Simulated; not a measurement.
`CCC(F)S` + H₂ → `CCCF` + H₂S at 700 K and 1 bar (hydrogenolysis of a C–S bond).

Gas-phase electronic energies from the program, PBE0-D4/def2-TZVP geometries. CBS: MP2 limit from def2 TZ/QZ plus the TZ coupled-cluster correction, frozen cores. This one scheme is used for every species. Each species was taken in one conformer, which may not be the lowest.

| species | CCSD(T)/CBS energy (Eh) | H − E (kJ/mol) | S (J/(mol·K)) |
| --- | --- | --- | --- |
| `CCC(F)S` | -615.93705 | 329.0 | 448.2 |
| H₂ | -1.17544 | 46.8 | 155.3 |
| `CCCF` | -218.16231 | 316.3 | 389.1 |
| H₂S | -398.97279 | 64.8 | 236.9 |

H − E and S are ideal-gas, rigid-rotor, harmonic terms from PBE0-D4/def2-TZVP, for one conformer and one mirror image of each species. For small species the MP2-based limit differs from directly extrapolated CCSD(T) by up to some mEh (0.8 for H₂); such offsets cancel only in part. 1 Eh = 2625.50 kJ/mol, R = 8.31446 J/(mol·K).

Q: By hand: ΔE, ΔH, ΔS and ΔG.

A: ΔE = (-218.16231) + (-398.97279) − (-615.93705) − (-1.17544) = -0.02261 Eh = -59.4 kJ/mol. Δ(H − E) = 316.3 + 64.8 − 329.0 − 46.8 = 5.3, so ΔH = -54.1 kJ/mol. ΔS = 389.1 + 236.9 − 448.2 − 155.3 = 22.5 J/(mol·K). ΔG = -54.1 − 700 × (22.5)/1000 = -69.8 kJ/mol.

Q: By hand: the equilibrium constant, and the temperature at which ΔG would vanish if ΔH and ΔS stayed fixed.

A: log₁₀ K = −ΔG/(RT ln 10) = 5.2. ΔH and −TΔS have one sign here, so there is no such temperature.

ΔH outweighs TΔS. A doubt of 5 kJ/mol in ΔE shifts log₁₀ K by 0.4 here. Other conformers and mirror images would add mixing entropy, several J/(mol·K) or more a flexible species. These are equilibria of isolated gas molecules and say nothing of rates. Largest T1 diagnostic: 0.011 (customary marks: 0.02 for closed shells, 0.045 for open ones).

Wall-clock times of runs on species here (2 to 12 atoms): PBE0-D4/def2-TZVP relaxation (4 runs), 0.15 to 22 s each; PBE0-D4/def2-TZVP vibrational analysis (4 runs), 0.15 s to 2.8 min each. They ran on 2 to 4 threads of Arm Neoverse V1 or Intel Xeon Platinum 8175M (where recorded). Some hosts were shared, and the program was a development build.
